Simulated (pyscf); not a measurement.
A first-order saddle from PySCF, ωB97X-D3(BJ)/def2-SVP:

```xyz
8

C      0.4130     0.1166     0.4939
C     -0.6511     1.0674     0.1917
C      0.6346     1.6054    -0.3605
C      0.0158     0.3471    -0.8906
H      0.5989    -0.7179     1.1634
H     -1.6000     1.4172     0.5812
H      1.4082     0.9149     0.5760
H     -0.1167    -0.1847    -1.8256
```

Surface: singlet, charge 0. Lowest wavenumbers (cm⁻¹): 966i, 551, 799, 872, 899.

Task: Name the species on either side of this saddle.

Result: cyclic C₄H₄ (SMILES [C]1C2CC12) [singlet] ⇌ cyclic C₄H₄ (SMILES C12C3C1C23), a rearrangement read from left to right: C–H broken and C–C, C–H formed. At CCSD(T)/def2-TZVPP + ΔMP2(QZVPP) it lies +43.6 kcal/mol from the left side and +34.1 kcal/mol from the right (each side as separated species at their lowest minima found). cyclic C₄H₄ (SMILES [C]1C2CC12) [singlet] lies 47.9 kcal/mol over its isomer HC≡C–CH=CH₂, and others may lie lower still (electronic energy, ωB97M-D3(BJ)). cyclic C₄H₄ (SMILES C12C3C1C23) lies 56.9 kcal/mol over its isomer HC≡C–CH=CH₂, and others may lie lower still (electronic energy, ωB97M-D3(BJ)). One saddle was located; it need not be the lowest between these sides. The CCSD(T) − MP2 part came from the unnamed code, without density fitting, on the same reference.
